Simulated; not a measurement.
Pulling on the Si1–H2 bond in SiH (multiplicity 2 held). Energies count from the point at 1.530 Å.


Unrestricted levels (U-) break spin symmetry where that is lower. Active spaces are followed from rest. Full CI gives the lowest state of the spin. Curves can end on different states.

Cores are frozen in the correlated methods.

Codes used: unnamed code (Gaussian basis) for Hartree–Fock, density functionals and correlated methods. Each number belongs to the level named beside it.

Q: What energy at R = 6.118 Å does U-HF/cc-pV(D+d)Z give?

A: 2.22 eV

Doubts at one or more of the structures used: a spin-contaminated determinant (U-HF/cc-pV(D+d)Z).

The program is a code for electronic structure.
